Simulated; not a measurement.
## Which is lower?

Two relaxed structures of C₃H₅N, singlet (PBE0-D4/def2-TZVP; forces vanish, vibrations not checked).

A:

| atom | x (Å) | y (Å) | z (Å) |
| --- | --- | --- | --- |
| N1 | -0.1890 | 1.2613 | -0.6579 |
| C2 | 0.4748 | 0.0536 | -0.2393 |
| C3 | -0.2509 | -1.1666 | 0.2301 |
| C4 | 0.3143 | -0.4415 | 1.1453 |
| H5 | -0.2911 | 1.2890 | -1.6653 |
| H6 | -1.1154 | 1.3157 | -0.2517 |
| H7 | 1.4394 | -0.0472 | -0.7377 |
| H8 | -0.8741 | -2.0122 | -0.0158 |
| H9 | 0.4920 | -0.2521 | 2.1924 |

B:

N1  (-0.216, 1.067, -0.776)
C2  (-0.116, 0.055, 0.113)
C3  (-0.086, -1.423, 0.187)
C4  (0.114, -0.419, 1.296)
H5  (-0.705, 0.868, -1.632)
H6  (-0.371, 1.991, -0.408)
H7  (0.770, -1.965, -0.224)
H8  (-1.023, -1.983, 0.117)
H9  (0.349, -0.289, 2.335)
(Å)

Program: an electronic-structure code. Basis: def2-TZVPP. Cores are frozen in the correlated methods. B3LYP uses VWN-RPA correlation.

Problem. Which structure is lower at CCSD(T), and by how much? (To be estimated.)

Solution. By the calculation: B, by 4.72 kcal/mol (electronic energy, against the other). By their contacts, A is C₃H₅N (NC1C=C1) and B is C₃H₅N (NC1=CC1).

All methods give the same order:

| method | E(B) − E(A) (kcal/mol) |
| --- | --- |
| PBE-D4 | -7.80 |
| r2SCAN-D4 | -7.38 |
| PBE0-D4 | -7.53 |
| B3LYP-D4 | -7.07 |
| wB97M-V | -5.83 |
| HF | -5.64 |
| MP2 | -5.48 |
| CCSD | -4.78 |
| CCSD(T) | -4.72 |

The T1 diagnostic stays at or below 0.011.

For scale, one of the runs: CCSD(T)/def2-TZVPP, 194 basis functions, launched by `dft run in.yaml --threads 2 --pin off --events-out ev --progress --plain --max-ram 4352MiB`. Hardware: 2 CPU threads of an Arm Neoverse V2, shared host. Wall time 47 s; peak host memory 2.3 GiB.
